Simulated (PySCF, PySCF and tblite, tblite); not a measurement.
# C₃H₈O: conformers and averaged spectra, part 3 of 4

PySCF and tblite. Atoms count from 0.

### 17 Shieldings, conformer 5: WP04/pcSseg-1 in chloroform

What the job is given:

```
{"job": {"xc": "WP04", "basis": "pcSseg-1", "solvent": "chloroform", "kind": "nmr", "pop": false}, "charge": 0, "multiplicity": 1}
C     -1.477170    -0.324417     0.405430
C     -0.368321     0.480390    -0.250226
C      0.992707    -0.170465    -0.123975
O      1.944635     0.653634    -0.742677
H     -2.451455     0.174852     0.298745
H     -1.569427    -1.326924    -0.043351
H     -1.293283    -0.461894     1.483433
H     -0.578887     0.629876    -1.322449
H     -0.307130     1.488618     0.192586
H      1.222677    -0.326979     0.951408
H      0.958177    -1.178667    -0.588427
H      2.802720     0.223572    -0.684736
```

The log of the run:

```text
coarse grid: 9304 points
cycle   1  E = -198.7969758451  dE =  2.092e-01  |g| = 9.508e-01  |ddm| = 2.847e+00
cycle   2  E = -198.6061844142  dE =  1.908e-01  |g| = 1.372e+00  |ddm| = 1.716e+00
cycle   3  E = -198.9650425957  dE = -3.589e-01  |g| = 1.106e-01  |ddm| = 1.171e+00
cycle   4  E = -198.9668754584  dE = -1.833e-03  |g| = 5.263e-02  |ddm| = 9.927e-02
cycle   5  E = -198.9675430984  dE = -6.676e-04  |g| = 4.506e-03  |ddm| = 3.942e-02
cycle   6  E = -198.9675468831  dE = -3.785e-06  |g| = 1.513e-03  |ddm| = 3.679e-03
final grid: 87808 points
cycle   7  E = -199.0183830784  dE = -4.165e-05  |g| = 8.453e-03  |ddm| = 2.453e-02
cycle   8  E = -199.0183681283  dE =  1.495e-05  |g| = 1.187e-02  |ddm| = 1.376e-02
cycle   9  E = -199.0183996458  dE = -3.152e-05  |g| = 9.509e-04  |ddm| = 8.019e-03
cycle  10  E = -199.0183998025  dE = -1.567e-07  |g| = 2.001e-04  |ddm| = 7.448e-04
cycle  11  E = -199.0183998100  dE = -7.427e-09  |g| = 2.968e-05  |ddm| = 1.398e-04
cycle  12  E = -199.0183998101  dE = -1.538e-10  |g| = 1.347e-05  |ddm| = 2.769e-05
converged SCF energy = -199.0183998101

GIAO shielding tensors (ppm)
atom      isotropic    diamagn.    paramagn.     s11        s22        s33       span
  0 C      159.428     247.659     -88.231    152.245    153.067    172.971     20.726
  1 C      143.517     247.717    -104.199    128.306    145.108    157.138     28.832
  2 C      103.358     246.059    -142.701     76.836     87.865    145.374     68.538
  3 O      295.046     389.207     -94.162    254.790    264.268    366.079    111.289
  4 H       30.452      28.488       1.964     26.616     27.985     36.755     10.139
  5 H       30.777      30.179       0.599     27.017     28.923     36.393      9.376
  6 H       30.775      30.279       0.496     27.011     28.929     36.385      9.373
  7 H       30.113      30.763      -0.651     26.358     29.489     34.491      8.133
  8 H       30.122      30.880      -0.758     26.355     29.543     34.469      8.114
  9 H       28.071      31.223      -3.151     23.797     28.870     31.548      7.752
 10 H       28.063      31.151      -3.088     23.832     28.848     31.509      7.678
 11 H       30.534      29.846       0.688     21.090     26.661     43.852     22.762
```

Wall time 5.2 s (1 thread of Arm Neoverse V2, shared host); peak memory 0.55 GiB.

Key values: HOMO -8.87 eV, LUMO 0.12 eV; dipole 1.87 D.

### 18 Single-point energy, conformer 5: B3LYP/def2-TZVP in chloroform

Changed since step 17:

```diff
@@ -1,2 +1,2 @@
-{"job": {"xc": "WP04", "basis": "pcSseg-1", "solvent": "chloroform", "kind": "nmr", "pop": false}, "charge": 0, "multiplicity": 1}
+{"job": {"xc": "B3LYP", "basis": "def2-TZVP", "solvent": "chloroform", "kind": "sp"}, "charge": 0, "multiplicity": 1}
 C     -1.477170    -0.324417     0.405430
```

The log of the run:

```text
coarse grid: 9304 points
cycle   1  E = -194.3505826033  dE =  2.231e-01  |g| = 7.052e-01  |ddm| = 2.253e+00
cycle   2  E = -194.2320465467  dE =  1.185e-01  |g| = 1.074e+00  |ddm| = 2.508e+00
cycle   3  E = -194.4450133773  dE = -2.130e-01  |g| = 8.409e-02  |ddm| = 1.909e+00
cycle   4  E = -194.4460639616  dE = -1.051e-03  |g| = 4.237e-02  |ddm| = 8.009e-02
cycle   5  E = -194.4464823087  dE = -4.183e-04  |g| = 4.152e-03  |ddm| = 3.063e-02
cycle   6  E = -194.4464857164  dE = -3.408e-06  |g| = 8.488e-04  |ddm| = 2.811e-03
final grid: 87808 points
cycle   7  E = -194.4418613330  dE = -5.447e-05  |g| = 5.567e-03  |ddm| = 3.933e-02
cycle   8  E = -194.4418570554  dE =  4.278e-06  |g| = 6.936e-03  |ddm| = 8.544e-03
cycle   9  E = -194.4418687179  dE = -1.166e-05  |g| = 5.659e-04  |ddm| = 4.643e-03
cycle  10  E = -194.4418687532  dE = -3.528e-08  |g| = 3.436e-04  |ddm| = 8.618e-04
cycle  11  E = -194.4418687732  dE = -1.997e-08  |g| = 3.903e-05  |ddm| = 3.942e-04
cycle  12  E = -194.4418687735  dE = -2.720e-10  |g| = 1.020e-05  |ddm| = 3.496e-05
converged SCF energy = -194.4418687735
```

Run time: 4.8 s. Hardware: 1 thread of Arm Neoverse V2, shared host; peak memory 0.77 GiB.

Key values: HOMO -7.53 eV, LUMO 1.02 eV; dipole 1.76 D.

### 19 Couplings, conformer 1: B3LYP/pcJ-1

What the job is given:

```
{"job": {"xc": "B3LYP", "basis": "pcJ-1", "kind": "j"}, "charge": 0, "multiplicity": 1}
C     -1.522011    -0.100121     0.178917
C     -0.107956    -0.376853     0.661237
C      0.932105     0.527559     0.019581
O      2.230062     0.309147     0.502108
H     -2.250260    -0.773782     0.654416
H     -1.827886     0.933352     0.408992
H     -1.609867    -0.234119    -0.911573
H     -0.039694    -0.257831     1.755643
H      0.158037    -1.429709     0.450276
H      0.879671     0.424614    -1.085270
H      0.692075     1.580726     0.241587
H      2.466923    -0.603669     0.307664
```

The log of the run:

```text
coarse grid: 9304 points
cycle   1  E = -194.2339071679  dE =  2.059e-01  |g| = 6.976e-01  |ddm| = 2.422e+00
cycle   2  E = -194.1430415580  dE =  9.087e-02  |g| = 1.007e+00  |ddm| = 1.341e+00
cycle   3  E = -194.3257877191  dE = -1.827e-01  |g| = 7.974e-02  |ddm| = 8.672e-01
cycle   4  E = -194.3266482695  dE = -8.606e-04  |g| = 4.430e-02  |ddm| = 7.988e-02
cycle   5  E = -194.3270977228  dE = -4.495e-04  |g| = 4.606e-03  |ddm| = 3.480e-02
cycle   6  E = -194.3271018005  dE = -4.078e-06  |g| = 8.465e-04  |ddm| = 3.651e-03
final grid: 87808 points
cycle   7  E = -194.3693546213  dE = -9.977e-05  |g| = 5.624e-03  |ddm| = 1.510e-02
cycle   8  E = -194.3693499137  dE =  4.708e-06  |g| = 6.968e-03  |ddm| = 8.619e-03
cycle   9  E = -194.3693614908  dE = -1.158e-05  |g| = 7.139e-04  |ddm| = 5.214e-03
cycle  10  E = -194.3693615246  dE = -3.383e-08  |g| = 5.720e-04  |ddm| = 8.802e-04
cycle  11  E = -194.3693615794  dE = -5.477e-08  |g| = 2.433e-05  |ddm| = 3.789e-04
cycle  12  E = -194.3693615795  dE = -1.061e-10  |g| = 1.060e-05  |ddm| = 2.686e-05
converged SCF energy = -194.3693615795

Indirect spin-spin couplings (Hz)
  i      j    bonds     total        FC       PSO       DSO        SD
  0 C    1 C    1     36.285    36.439    -0.322     0.167         -
  0 C    2 C    2      1.883     2.024    -0.150     0.010         -
  0 C    3 O    3     -0.833    -1.073     0.195     0.045         -
  0 C    4 H    1    134.556   132.758     1.246     0.551         -
  0 C    5 H    1    131.034   129.195     1.261     0.578         -
  0 C    6 H    1    130.501   128.646     1.276     0.579         -
  0 C    7 H    2     -3.523    -3.522     0.237    -0.238         -
  0 C    8 H    2     -3.978    -3.983     0.225    -0.220         -
  0 C    9 H    3      1.273     1.268     0.000     0.006         -
  0 C   10 H    3      1.603     1.600     0.009    -0.006         -
  0 C   11 H    4     -0.499    -0.447     0.244    -0.295         -
  1 C    2 C    1     37.062    37.705    -0.862     0.219         -
  1 C    3 O    2      0.313    -0.426     0.724     0.015         -
  1 C    4 H    2     -2.953    -2.967     0.236    -0.222         -
  1 C    5 H    2     -3.445    -3.495     0.252    -0.202         -
  1 C    6 H    2     -3.783    -3.831     0.253    -0.206         -
  1 C    7 H    1    133.878   132.160     0.880     0.837         -
  1 C    8 H    1    127.545   125.627     1.070     0.848         -
  1 C    9 H    2      0.658     0.766     0.021    -0.130         -
  1 C   10 H    2     -2.248    -2.162     0.047    -0.133         -
  1 C   11 H    3      0.768     0.702     0.087    -0.021         -
  2 C    3 O    1     20.415    21.136    -0.629    -0.092         -
  2 C    4 H    3     15.283    15.282     0.403    -0.402         -
  2 C    5 H    3      3.062     3.055    -0.036     0.043         -
  2 C    6 H    3      3.129     3.121    -0.039     0.047         -
  2 C    7 H    2     -5.611    -5.530     0.003    -0.084         -
  2 C    8 H    2     -5.183    -5.092    -0.002    -0.090         -
  2 C    9 H    1    140.366   139.246     0.169     0.950         -
  2 C   10 H    1    146.372   145.339     0.087     0.945         -
  2 C   11 H    2     -3.037    -3.140     0.678    -0.575         -
  3 O    4 H    4     -0.292    -0.326    -0.148     0.183         -
  3 O    5 H    4      0.189     0.104    -0.062     0.147         -
  3 O    6 H    4      0.269     0.201    -0.089     0.157         -
  3 O    7 H    3     -0.603    -0.676     0.048     0.026         -
  3 O    8 H    3     -1.514    -1.358    -0.219     0.063         -
  3 O    9 H    2     -2.628    -2.216    -0.625     0.213         -
  3 O   10 H    2    -15.511   -14.862    -0.771     0.123         -
  3 O   11 H    1    -70.345   -57.224   -12.810    -0.311         -
  4 H    5 H    2    -14.516   -14.584     2.688    -2.620         -
  4 H    6 H    2    -14.450   -14.522     2.692    -2.620         -
  4 H    7 H    3      3.950     4.073     0.468    -0.591         -
  4 H    8 H    3      4.162     4.279     0.407    -0.524         -
  4 H    9 H    4     -0.582    -0.511     1.441    -1.512         -
  4 H   10 H    4     -0.550    -0.477     1.447    -1.519         -
  4 H   11 H    5     -0.201    -0.126     0.954    -1.029         -
  5 H    6 H    2    -13.633   -13.713     2.604    -2.525         -
  5 H    7 H    3      4.289     4.400     0.500    -0.611         -
  5 H    8 H    3     16.658    16.758     2.747    -2.847         -
  5 H    9 H    4     -0.311    -0.223     0.435    -0.522         -
  5 H   10 H    4     -0.268    -0.308    -1.157     1.197         -
  6 H    7 H    3     17.190    17.291     2.756    -2.857         -
  6 H    8 H    3      4.121     4.231     0.493    -0.603         -
  6 H    9 H    4     -0.253    -0.300    -1.200     1.247         -
  6 H   10 H    4     -0.346    -0.254     0.465    -0.556         -
  7 H    8 H    2    -13.750   -13.910     2.105    -1.944         -
  7 H    9 H    3     13.211    13.351     2.716    -2.856         -
  7 H   10 H    3      5.243     5.321     0.339    -0.417         -
  7 H   11 H    4     -0.387    -0.211     0.584    -0.760         -
  8 H    9 H    3      5.236     5.326     0.382    -0.472         -
  8 H   10 H    3     13.937    14.085     2.718    -2.866         -
  9 H   10 H    2    -13.065   -13.102     1.913    -1.876         -
  9 H   11 H    3      1.662     1.857     0.888    -1.083         -
 10 H   11 H    3     17.683    17.796     4.536    -4.648         -
```

It took 11 s on 1 thread of Arm Neoverse V2, shared host; peak memory 0.83 GiB.

Key values: HOMO -7.43 eV, LUMO 1.06 eV; dipole 1.71 D.

### 20 Couplings, conformer 2: B3LYP/pcJ-1

What the job is given:

```
{"job": {"xc": "B3LYP", "basis": "pcJ-1", "kind": "j"}, "charge": 0, "multiplicity": 1}
C      1.324487     0.406765    -0.249219
C      0.246096    -0.222071     0.617663
C     -1.017665    -0.569323    -0.155129
O     -1.600803     0.538201    -0.790896
H      0.930426     1.291566    -0.770574
H      2.197880     0.714997     0.344654
H      1.673952    -0.298781    -1.020206
H      0.623013    -1.137789     1.105306
H     -0.021420     0.465094     1.442797
H     -0.775856    -1.287107    -0.956990
H     -1.737705    -1.078398     0.517260
H     -1.841208     1.176161    -0.110694
```

The log of the run:

```text
coarse grid: 9304 points
cycle   1  E = -194.2313821305  dE =  2.063e-01  |g| = 7.050e-01  |ddm| = 2.416e+00
cycle   2  E = -194.1251317989  dE =  1.063e-01  |g| = 1.047e+00  |ddm| = 1.385e+00
cycle   3  E = -194.3257204379  dE = -2.006e-01  |g| = 8.009e-02  |ddm| = 9.230e-01
cycle   4  E = -194.3266000304  dE = -8.796e-04  |g| = 4.359e-02  |ddm| = 8.124e-02
cycle   5  E = -194.3270289763  dE = -4.289e-04  |g| = 6.437e-03  |ddm| = 3.430e-02
cycle   6  E = -194.3270375786  dE = -8.602e-06  |g| = 7.404e-04  |ddm| = 5.276e-03
final grid: 87808 points
cycle   7  E = -194.3697821926  dE = -9.901e-05  |g| = 5.760e-03  |ddm| = 1.386e-02
cycle   8  E = -194.3697771698  dE =  5.023e-06  |g| = 7.225e-03  |ddm| = 8.948e-03
cycle   9  E = -194.3697894708  dE = -1.230e-05  |g| = 6.321e-04  |ddm| = 5.183e-03
cycle  10  E = -194.3697894884  dE = -1.769e-08  |g| = 5.445e-04  |ddm| = 7.834e-04
cycle  11  E = -194.3697895391  dE = -5.062e-08  |g| = 2.723e-05  |ddm| = 3.755e-04
cycle  12  E = -194.3697895392  dE = -1.213e-10  |g| = 1.010e-05  |ddm| = 2.585e-05
converged SCF energy = -194.3697895392

Indirect spin-spin couplings (Hz)
  i      j    bonds     total        FC       PSO       DSO        SD
  0 C    1 C    1     37.877    38.066    -0.362     0.172         -
  0 C    2 C    2     -1.553    -1.433    -0.123     0.004         -
  0 C    3 O    3     -0.312    -0.415     0.099     0.003         -
  0 C    4 H    1    134.422   132.689     1.105     0.628         -
  0 C    5 H    1    133.200   131.352     1.275     0.573         -
  0 C    6 H    1    130.691   128.836     1.248     0.607         -
  0 C    7 H    2     -3.804    -3.773     0.208    -0.239         -
  0 C    8 H    2     -2.223    -2.231     0.219    -0.210         -
  0 C    9 H    3      3.947     3.900     0.060    -0.013         -
  0 C   10 H    3      8.300     8.348     0.421    -0.468         -
  0 C   11 H    4     -0.158    -0.112     0.115    -0.161         -
  1 C    2 C    1     37.001    37.536    -0.754     0.219         -
  1 C    3 O    2     -0.008    -0.472     0.450     0.014         -
  1 C    4 H    2     -4.478    -4.520     0.207    -0.164         -
  1 C    5 H    2     -2.824    -2.828     0.222    -0.219         -
  1 C    6 H    2     -3.296    -3.313     0.207    -0.190         -
  1 C    7 H    1    129.393   127.562     1.024     0.807         -
  1 C    8 H    1    126.813   124.889     1.080     0.844         -
  1 C    9 H    2     -2.209    -2.133     0.057    -0.133         -
  1 C   10 H    2      1.235     1.387    -0.005    -0.147         -
  1 C   11 H    3      0.933     0.798     0.158    -0.023         -
  2 C    3 O    1     20.410    21.084    -0.580    -0.094         -
  2 C    4 H    3      2.926     2.971    -0.043    -0.002         -
  2 C    5 H    3     11.117    11.159     0.381    -0.423         -
  2 C    6 H    3      2.396     2.431    -0.040     0.005         -
  2 C    7 H    2      0.165     0.197     0.047    -0.078         -
  2 C    8 H    2     -5.310    -5.223     0.000    -0.087         -
  2 C    9 H    1    146.205   145.172     0.090     0.943         -
  2 C   10 H    1    142.533   141.420     0.191     0.922         -
  2 C   11 H    2     -2.894    -2.998     0.666    -0.562         -
  3 O    5 H    4     -0.450    -0.490    -0.141     0.182         -
  3 O    7 H    3     -3.571    -3.822    -0.042     0.292         -
  3 O    8 H    3     -2.045    -1.814    -0.303     0.072         -
  3 O    9 H    2    -15.959   -15.312    -0.759     0.112         -
  3 O   10 H    2     -2.632    -2.258    -0.586     0.212         -
  3 O   11 H    1    -70.018   -56.888   -12.805    -0.325         -
  4 H    5 H    2    -13.615   -13.697     2.674    -2.592         -
  4 H    6 H    2    -14.416   -14.510     2.478    -2.383         -
  4 H    7 H    3     17.158    17.267     2.743    -2.852         -
  4 H    8 H    3      3.614     3.724     0.521    -0.631         -
  4 H    9 H    4     -0.412    -0.285     0.427    -0.554         -
  4 H   10 H    4     -0.748    -0.610     1.658    -1.795         -
  5 H    6 H    2    -13.962   -14.041     2.678    -2.599         -
  5 H    7 H    3      3.337     3.466     0.579    -0.708         -
  5 H    8 H    3      4.161     4.268     0.322    -0.429         -
  5 H    9 H    4     -0.398    -0.323     1.505    -1.579         -
  5 H   10 H    4      1.582     1.643     1.669    -1.730         -
  6 H    7 H    3      4.860     4.972     0.437    -0.548         -
  6 H    8 H    3     16.315    16.420     2.727    -2.832         -
  6 H    9 H    4     -0.245    -0.278    -1.094     1.127         -
  6 H   10 H    4     -0.409    -0.301     1.439    -1.547         -
  7 H    8 H    2    -15.919   -16.067     2.130    -1.981         -
  7 H    9 H    3      2.306     2.377     0.356    -0.427         -
  7 H   10 H    3      2.007     2.082     0.097    -0.172         -
  7 H   11 H    4     -0.968    -0.839     1.739    -1.867         -
  8 H    9 H    3     14.189    14.338     2.706    -2.855         -
  8 H   10 H    3      4.390     4.484     0.287    -0.382         -
  9 H   10 H    2    -13.395   -13.418     2.009    -1.986         -
  9 H   11 H    3     17.641    17.752     4.515    -4.626         -
 10 H   11 H    3      1.719     1.917     0.870    -1.068         -
```

It took 12 s on 1 thread of Arm Neoverse V2, shared host; peak memory 0.83 GiB.

In short: HOMO -7.48 eV, LUMO 0.97 eV; dipole 1.66 D.

(Continued in part 4 of 4.)
